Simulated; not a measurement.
Input file:

```yaml
crystal:
  periodic: [false, false, false]
  atoms:
    - {symbol: Si, position_ang: [0.000000, 0.000000, 6.500580]}
    - {symbol: Mg, position_ang: [0.000000, 0.000000, -2.395420]}
    - {symbol: H, position_ang: [0.000000, 0.000000, -4.105160]}
basis:
  gaussian: {orbitals: 6-31G}
magnetization: {spin_polarized: false, initial_magnetization: 1}
correlation: {method: fic_mrcisd_q, electrons: outside_noble_gas, active_space: {window: {electrons: 3, orbitals: 3}, places: [1, 2]}}
```

```sh
$ dft run in.yaml --threads 1 --pin off --events-out ev --progress --plain --max-ram 2393MiB
```

Problem. What does the program do with this input?

Solution. Refused. The input was made wrong on purpose (two definitions of the active space), so the run isn't a sound calculation of what was asked.
```
Error: invalid value for `correlation.active_space`: name one of window, places and ras
```

Time and hardware: the run behind this (3 atoms in its input) lasted 0.03 s of wall time on one thread of Intel Xeon Platinum 8581C. The host was shared, and the program was a development build.
